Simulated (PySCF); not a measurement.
Gas-phase reaction: CHF + 2 F → CHF3

Computed with PySCF and rigid-rotor harmonic-oscillator thermochemistry at 1 bar. † marks an energy on the PBE0/def2-TZVP geometry and frequencies; other levels use their own. CCSD(T) freezes the core. 6-31G* has spherical d functions here. Open shells (unrestricted): F (multiplicity 2); the rest are closed-shell singlets. Spin-orbit splitting is ignored; it lowers the true energy and changes the entropy of F. B3LYP is the form with VWN-RPA correlation. CHF: computed as isolated molecules; such fragments, hydroxides, amides, oligomers or adducts are transient or little studied in the gas. CCSD(T) isn't extrapolated to the basis-set limit.

B3LYP/def2-TZVP† gives ΔH°(298 K) = -986 kJ.

What do B3LYP/6-31G*, ωB97M-V/def2-TZVP†, CCSD(T)/def2-TZVPP† give?

B3LYP/6-31G*: -1015 kJ; ωB97M-V/def2-TZVP†: -1004 kJ; CCSD(T)/def2-TZVPP†: -981 kJ. For scale, ΔH°(298 K) is -986 kJ at this level, -1004 kJ at ωB97M-V/def2-TZVP†, and runs from -1249 to -721 kJ over the 20 levels computed.
